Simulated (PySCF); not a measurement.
# H2NO···Cl-···CH3O: magnetic exchange

Aim: compute the magnetic exchange of H2NO···Cl-···CH3O.

Computed with PySCF 2.14.0 and routines of our own; the level stands in each step. Atoms count from 0.

### 1 The starting structure

10 atoms, charge -1, high-spin multiplicity 3; geometry from: GFN2-xTB fragments, placed rigidly.

The system (radical pair across a spacer): H2NO···Cl-···CH3O. The radical centres are 5.29 Å apart, face to face; the spin sites are atoms 0, 1, 2, 3 (1 unpaired) and atoms 4, 5, 6, 7, 8 (1 unpaired).

### 2 Magnetic exchange: CASSCF and SC-NEVPT2/def2-SVP (2,2)

What the job is given:

```
{"job": {"kind": "cas", "basis": "def2-SVP", "active": "magnetic", "zfs": true}, "charge": -1, "high_spin_multiplicity": 3, "spin_sites": [[[0, 1, 2, 3], 1], [[4, 5, 6, 7, 8], 1]]}
N      0.009300    -0.649700    -2.873700
O     -1.262400    -0.650000    -2.993000
H      0.506400     0.228300    -3.000300
H      0.507000    -1.527500    -3.000300
O      0.009300    -0.649700     2.411800
C      0.007200     0.661900     2.411800
H      0.603300     1.053700     3.269300
H      0.603800     1.054000     1.554900
H     -0.993200     1.128800     2.411700
Cl     0.009300    -0.649700    -0.192200
```

Level: CASSCF and SC-NEVPT2/def2-SVP spin states, gas phase.

On the command line:

```sh
> OMP_NUM_THREADS=1 python exch_run.py task.json out
```

This one command runs all jobs of the session in turn.

The log of the run:

```text
start orbitals: natural orbitals of the high-spin HF determinant (converged)
active space: 2 electrons in 2 orbitals, 25 closed; orbitals optimised for multiplicities 3 1
macro   0  E = -703.9569732952  dE =  0.000e+00  |g| = 4.343e-02
macro   1  E = -703.9573656626  dE = -3.924e-04  |g| = 1.685e-02
macro   2  E = -703.9574184313  dE = -5.277e-05  |g| = 6.860e-03
macro   3  E = -703.9574332870  dE = -1.486e-05  |g| = 5.535e-03
macro   4  E = -703.9574428827  dE = -9.596e-06  |g| = 3.335e-03
macro   5  E = -703.9574493631  dE = -6.480e-06  |g| = 2.948e-03
macro   6  E = -703.9574525131  dE = -3.150e-06  |g| = 1.879e-03
macro   7  E = -703.9574538722  dE = -1.359e-06  |g| = 1.014e-03
macro   8  E = -703.9574541848  dE = -3.126e-07  |g| = 4.502e-04
macro   9  E = -703.9574542376  dE = -5.280e-08  |g| = 1.837e-04
CASSCF converged, mean energy = -703.9574542376
2S+1 = 3  root 0  E(CAS) = -703.95714272  E(NEVPT2) = -704.74568801  occupations 1.000 1.000
2S+1 = 1  root 0  E(CAS) = -703.95776575  E(NEVPT2) = -704.74679731  occupations 1.092 0.908
2S+1 = 1  root 1  E(CAS) = -703.45621714  E(NEVPT2) = -704.54131746  occupations 2.000 0.000
2S+1 = 1  root 2  E(CAS) = -703.35115576  E(NEVPT2) = -704.18160553  occupations 2.000 0.000
D(spin-spin) = -0.0249 cm-1, E/D = 0.030
D(spin-orbit) = 0.0002 cm-1, D(total) = -0.0250 cm-1, E/D = 0.033
```

Run time: 2.7 s. Hardware: 1 thread of Intel Xeon 6975P-C, shared host; peak memory 0.26 GiB.

In short:

| quantity | value |
| --- | --- |
| J (CASSCF) | -68 cm⁻¹ |
| J (NEVPT2) | -122 cm⁻¹ |
| low less high spin (NEVPT2) | -0.7 kcal/mol |
| diradical index y0 | 0.91 |
| zero-field D | -0.025 cm⁻¹ |

Mulliken spin populations of the high-spin state:

| atom | value (e) |
| --- | --- |
| N0 | 0.31 |
| O1 | 0.67 |
| H2 | 0.01 |
| H3 | 0.01 |
| O4 | 0.90 |
| C5 | 0.01 |
| H6 | 0.02 |
| H7 | 0.02 |
| H8 | 0.00 |
| Cl9 | 0.05 |

Orbitals, density, ELF and potential are computed afterwards from the orbital file.

The spin density lies nearest to O4 43 %; O1 33 %; N0 13 %.

### 3 Magnetic exchange: HF/def2-SVP

The job, as its differences from that of step 2:

```diff
@@ -1,2 +1,2 @@
-{"job": {"kind": "cas", "basis": "def2-SVP", "active": "magnetic", "zfs": true}, "charge": -1, "high_spin_multiplicity": 3, "spin_sites": [[[0, 1, 2, 3], 1], [[4, 5, 6, 7, 8], 1]]}
+{"job": {"kind": "bs", "xc": "HF", "basis": "def2-SVP", "rks": true}, "charge": -1, "high_spin_multiplicity": 3, "spin_sites": [[[0, 1, 2, 3], 1], [[4, 5, 6, 7, 8], 1]]}
 N      0.009300    -0.649700    -2.873700
```

Level: HF/def2-SVP high-spin, broken-symmetry and restricted single points, gas phase.

The log of the run:

```text
high-spin state, multiplicity 3
final grid: 83224 points
cycle   1  E = -703.6535543023  dE =  1.695e-01  |g| = 7.098e-01  |ddm| = 2.078e+00
cycle   2  E = -703.8376507760  dE = -1.841e-01  |g| = 5.279e-01  |ddm| = 1.023e+00
cycle   3  E = -703.9459036139  dE = -1.083e-01  |g| = 9.809e-02  |ddm| = 4.013e-01
cycle   4  E = -703.9619644841  dE = -1.606e-02  |g| = 5.731e-02  |ddm| = 1.623e-01
cycle   5  E = -703.9671258762  dE = -5.161e-03  |g| = 2.573e-02  |ddm| = 9.591e-02
cycle   6  E = -703.9689384569  dE = -1.813e-03  |g| = 1.684e-02  |ddm| = 6.898e-02
cycle   7  E = -703.9694823815  dE = -5.439e-04  |g| = 1.223e-02  |ddm| = 3.139e-02
cycle   8  E = -703.9700054859  dE = -5.231e-04  |g| = 8.697e-03  |ddm| = 3.927e-02
cycle   9  E = -703.9703832546  dE = -3.778e-04  |g| = 4.436e-03  |ddm| = 4.364e-02
cycle  10  E = -703.9704919756  dE = -1.087e-04  |g| = 1.937e-03  |ddm| = 2.771e-02
cycle  11  E = -703.9705058684  dE = -1.389e-05  |g| = 7.512e-04  |ddm| = 1.107e-02
cycle  12  E = -703.9705070756  dE = -1.207e-06  |g| = 3.376e-04  |ddm| = 2.224e-03
cycle  13  E = -703.9705073623  dE = -2.867e-07  |g| = 1.924e-04  |ddm| = 1.528e-03
cycle  14  E = -703.9705074575  dE = -9.513e-08  |g| = 1.281e-04  |ddm| = 6.652e-04
cycle  15  E = -703.9705075173  dE = -5.985e-08  |g| = 1.119e-04  |ddm| = 3.456e-04
cycle  16  E = -703.9705075980  dE = -8.068e-08  |g| = 9.858e-05  |ddm| = 4.810e-04
cycle  17  E = -703.9705076808  dE = -8.281e-08  |g| = 8.623e-05  |ddm| = 5.418e-04
cycle  18  E = -703.9705078179  dE = -1.371e-07  |g| = 6.439e-05  |ddm| = 1.139e-03
cycle  19  E = -703.9705079062  dE = -8.830e-08  |g| = 3.963e-05  |ddm| = 1.150e-03
cycle  20  E = -703.9705079398  dE = -3.356e-08  |g| = 2.013e-05  |ddm| = 9.271e-04
cycle  21  E = -703.9705079437  dE = -3.926e-09  |g| = 9.678e-06  |ddm| = 2.986e-04
converged SCF energy = -703.9705079437

broken-symmetry state, M_S = 0, start: spins of the second site flipped
final grid: 83224 points
cycle   1  E = -703.9688193411  dE = -1.242e-02  |g| = 4.513e-02  |ddm| = 1.195e-01
cycle   2  E = -703.9702252006  dE = -1.406e-03  |g| = 1.897e-02  |ddm| = 4.384e-02
cycle   3  E = -703.9706182116  dE = -3.930e-04  |g| = 6.434e-03  |ddm| = 3.179e-02
cycle   4  E = -703.9706757447  dE = -5.753e-05  |g| = 3.066e-03  |ddm| = 1.243e-02
cycle   5  E = -703.9706890348  dE = -1.329e-05  |g| = 1.198e-03  |ddm| = 6.203e-03
cycle   6  E = -703.9706923874  dE = -3.353e-06  |g| = 4.656e-04  |ddm| = 3.954e-03
cycle   7  E = -703.9706928074  dE = -4.201e-07  |g| = 2.751e-04  |ddm| = 1.109e-03
cycle   8  E = -703.9706930426  dE = -2.352e-07  |g| = 1.729e-04  |ddm| = 9.023e-04
cycle   9  E = -703.9706931434  dE = -1.009e-07  |g| = 1.077e-04  |ddm| = 5.506e-04
cycle  10  E = -703.9706931929  dE = -4.948e-08  |g| = 9.252e-05  |ddm| = 3.635e-04
cycle  11  E = -703.9706932303  dE = -3.735e-08  |g| = 4.890e-05  |ddm| = 4.282e-04
cycle  12  E = -703.9706932447  dE = -1.444e-08  |g| = 3.128e-05  |ddm| = 2.758e-04
cycle  13  E = -703.9706932498  dE = -5.091e-09  |g| = 2.526e-05  |ddm| = 1.367e-04
converged SCF energy = -703.9706932498

<S^2> high spin = 2.0244, broken symmetry = 1.0220
E(HS) - E(BS) = 40.67 cm-1
J_noodleman = -40.67 cm-1
J_unprojected = -20.33 cm-1
J_yamaguchi = -40.57 cm-1

restricted closed-shell singlet
final grid: 83224 points
cycle   1  E = -699.1197940467  dE =  4.370e+00  |g| = 2.858e+00  |ddm| = 9.856e+00
cycle   2  E = -649.2946127730  dE =  4.983e+01  |g| = 8.476e+00  |ddm| = 1.940e+01
cycle   3  E = -702.3558747955  dE = -5.306e+01  |g| = 2.518e+00  |ddm| = 1.647e+01
cycle   4  E = -703.3362720271  dE = -9.804e-01  |g| = 1.231e+00  |ddm| = 1.264e+00
cycle   5  E = -703.5793406733  dE = -2.431e-01  |g| = 7.980e-01  |ddm| = 7.527e-01
cycle   6  E = -703.7521172600  dE = -1.728e-01  |g| = 3.000e-01  |ddm| = 8.311e-01
cycle   7  E = -703.7913246311  dE = -3.921e-02  |g| = 1.560e-01  |ddm| = 5.601e-01
cycle   8  E = -703.8030445121  dE = -1.172e-02  |g| = 8.444e-02  |ddm| = 3.385e-01
cycle   9  E = -703.8064745898  dE = -3.430e-03  |g| = 6.783e-02  |ddm| = 2.387e-01
cycle  10  E = -703.8078587117  dE = -1.384e-03  |g| = 1.870e-02  |ddm| = 1.197e-01
cycle  11  E = -703.8080323015  dE = -1.736e-04  |g| = 1.427e-02  |ddm| = 5.561e-02
cycle  12  E = -703.8081073605  dE = -7.506e-05  |g| = 3.216e-03  |ddm| = 2.527e-02
cycle  13  E = -703.8081242648  dE = -1.690e-05  |g| = 1.514e-03  |ddm| = 1.360e-02
cycle  14  E = -703.8081300678  dE = -5.803e-06  |g| = 7.959e-04  |ddm| = 8.702e-03
cycle  15  E = -703.8081315130  dE = -1.445e-06  |g| = 3.464e-04  |ddm| = 4.431e-03
cycle  16  E = -703.8081318595  dE = -3.465e-07  |g| = 1.419e-04  |ddm| = 2.719e-03
cycle  17  E = -703.8081318918  dE = -3.227e-08  |g| = 6.763e-05  |ddm| = 6.895e-04
cycle  18  E = -703.8081319007  dE = -8.954e-09  |g| = 4.027e-05  |ddm| = 3.812e-04
converged SCF energy = -703.8081319007
```

Run time: 1.6 s. Hardware: 1 thread of Intel Xeon 6975P-C, shared host; peak memory 0.26 GiB.

From this job:

| quantity | value |
| --- | --- |
| J (Yamaguchi) | -41 cm⁻¹ |
| low less high spin, projected | -0.2 kcal/mol |
| closed shell less high spin (no spin gap: the broken-symmetry state lies far lower) | 101.9 kcal/mol |

### 4 Magnetic exchange: TPSSh/def2-SVP

The job, as its differences from that of step 3:

```diff
@@ -1,2 +1,2 @@
-{"job": {"kind": "bs", "xc": "HF", "basis": "def2-SVP", "rks": true}, "charge": -1, "high_spin_multiplicity": 3, "spin_sites": [[[0, 1, 2, 3], 1], [[4, 5, 6, 7, 8], 1]]}
+{"job": {"kind": "bs", "xc": "TPSSh", "grid": 2, "basis": "def2-SVP", "rks": true}, "charge": -1, "high_spin_multiplicity": 3, "spin_sites": [[[0, 1, 2, 3], 1], [[4, 5, 6, 7, 8], 1]]}
 N      0.009300    -0.649700    -2.873700
```

Method: TPSSh/def2-SVP high-spin, broken-symmetry and restricted single points, gas phase.

The log of the run:

```text
high-spin state, multiplicity 3
final grid: 83224 points
cycle   1  E = -706.0384421790  dE = -9.513e-03  |g| = 2.412e-01  |ddm| = 6.869e-01
cycle   2  E = -705.9485423627  dE =  8.990e-02  |g| = 4.821e-01  |ddm| = 9.398e-01
cycle   3  E = -706.0695157692  dE = -1.210e-01  |g| = 4.615e-02  |ddm| = 6.134e-01
cycle   4  E = -706.0706761170  dE = -1.160e-03  |g| = 1.809e-02  |ddm| = 8.749e-02
cycle   5  E = -706.0708205473  dE = -1.444e-04  |g| = 7.180e-03  |ddm| = 1.913e-02
cycle   6  E = -706.0708380927  dE = -1.755e-05  |g| = 3.588e-03  |ddm| = 6.831e-03
cycle   7  E = -706.0708448989  dE = -6.806e-06  |g| = 1.159e-03  |ddm| = 5.742e-03
cycle   8  E = -706.0708455638  dE = -6.649e-07  |g| = 3.281e-04  |ddm| = 1.453e-03
cycle   9  E = -706.0708456746  dE = -1.107e-07  |g| = 1.223e-04  |ddm| = 7.807e-04
cycle  10  E = -706.0708457088  dE = -3.421e-08  |g| = 6.931e-05  |ddm| = 4.900e-04
cycle  11  E = -706.0708457306  dE = -2.183e-08  |g| = 5.676e-05  |ddm| = 5.266e-04
cycle  12  E = -706.0708457376  dE = -7.044e-09  |g| = 3.316e-05  |ddm| = 2.429e-04
converged SCF energy = -706.0708457376

broken-symmetry state, M_S = 0, start: spins of the second site flipped
final grid: 83224 points
cycle   1  E = -706.0731333755  dE = -7.830e-03  |g| = 3.900e-02  |ddm| = 2.972e-01
cycle   2  E = -706.0675106931  dE =  5.623e-03  |g| = 1.125e-01  |ddm| = 1.799e-01
cycle   3  E = -706.0740593144  dE = -6.549e-03  |g| = 7.871e-03  |ddm| = 1.312e-01
cycle   4  E = -706.0740745597  dE = -1.525e-05  |g| = 6.476e-03  |ddm| = 1.506e-02
cycle   5  E = -706.0740911463  dE = -1.659e-05  |g| = 2.494e-03  |ddm| = 9.236e-03
cycle   6  E = -706.0740950604  dE = -3.914e-06  |g| = 6.745e-04  |ddm| = 4.308e-03
cycle   7  E = -706.0740954705  dE = -4.101e-07  |g| = 3.769e-04  |ddm| = 1.511e-03
cycle   8  E = -706.0740956310  dE = -1.604e-07  |g| = 1.494e-04  |ddm| = 9.667e-04
cycle   9  E = -706.0740956990  dE = -6.805e-08  |g| = 8.446e-05  |ddm| = 7.811e-04
cycle  10  E = -706.0740957293  dE = -3.030e-08  |g| = 6.773e-05  |ddm| = 6.135e-04
cycle  11  E = -706.0740957412  dE = -1.189e-08  |g| = 3.311e-05  |ddm| = 3.567e-04
cycle  12  E = -706.0740957467  dE = -5.461e-09  |g| = 7.571e-06  |ddm| = 3.994e-04
converged SCF energy = -706.0740957467

<S^2> high spin = 2.0065, broken symmetry = 0.9117
E(HS) - E(BS) = 713.29 cm-1
J_noodleman = -713.29 cm-1
J_unprojected = -356.65 cm-1
J_yamaguchi = -651.52 cm-1

restricted closed-shell singlet
final grid: 83224 points
cycle   1  E = -705.2742525587  dE =  7.541e-01  |g| = 1.382e+00  |ddm| = 1.987e+00
cycle   2  E = -683.8445249384  dE =  2.143e+01  |g| = 5.445e+00  |ddm| = 2.041e+01
cycle   3  E = -705.1739938394  dE = -2.133e+01  |g| = 1.915e+00  |ddm| = 2.042e+01
cycle   4  E = -705.3396162366  dE = -1.656e-01  |g| = 1.424e+00  |ddm| = 2.341e+00
cycle   5  E = -705.8003921492  dE = -4.608e-01  |g| = 7.744e-01  |ddm| = 1.236e+00
cycle   6  E = -705.9505851648  dE = -1.502e-01  |g| = 5.367e-01  |ddm| = 7.096e-01
cycle   7  E = -706.0318734423  dE = -8.129e-02  |g| = 2.209e-01  |ddm| = 6.249e-01
cycle   8  E = -706.0266786244  dE =  5.195e-03  |g| = 2.514e-01  |ddm| = 6.008e-01
cycle   9  E = -706.0472575719  dE = -2.058e-02  |g| = 6.082e-02  |ddm| = 4.053e-01
cycle  10  E = -706.0484703882  dE = -1.213e-03  |g| = 6.934e-03  |ddm| = 7.637e-02
cycle  11  E = -706.0484763072  dE = -5.919e-06  |g| = 4.764e-03  |ddm| = 8.016e-03
cycle  12  E = -706.0484832172  dE = -6.910e-06  |g| = 9.904e-04  |ddm| = 4.547e-03
cycle  13  E = -706.0484833790  dE = -1.619e-07  |g| = 7.163e-04  |ddm| = 2.347e-03
cycle  14  E = -706.0484835614  dE = -1.824e-07  |g| = 7.964e-05  |ddm| = 9.026e-04
cycle  15  E = -706.0484835624  dE = -9.219e-10  |g| = 6.038e-05  |ddm| = 1.712e-04
converged SCF energy = -706.0484835624
```

It took 22 s on 1 thread of Intel Xeon 6975P-C, shared host; peak memory 0.47 GiB.

Key values:

| quantity | value |
| --- | --- |
| J (Yamaguchi) | -652 cm⁻¹ |
| low less high spin, projected | -3.7 kcal/mol |
| closed shell less high spin (no spin gap: the broken-symmetry state lies far lower) | 14.0 kcal/mol |

(Continued in part 2 of 2.)
